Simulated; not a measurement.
Input:

Input:
```yaml
crystal:
  periodic: [false, false, false]
  atoms:
    - {symbol: B, position_ang: [-0.00000000, -0.00000000, -0.20551333]}
    - {symbol: H, position_ang: [0.00000000, 0.00000000, 1.02756663]}
basis:
  gaussian:
    orbitals: aug-cc-pVDZ
magnetization: {spin_polarized: false}
correlation: {method: ccsd_t, electrons: outside_noble_gas}
output: {forces: true}
```

Q: What final total energy does it print?

A: -25.21776 Eh (CCSD(T)/aug-cc-pVDZ). The basis has 32 functions.
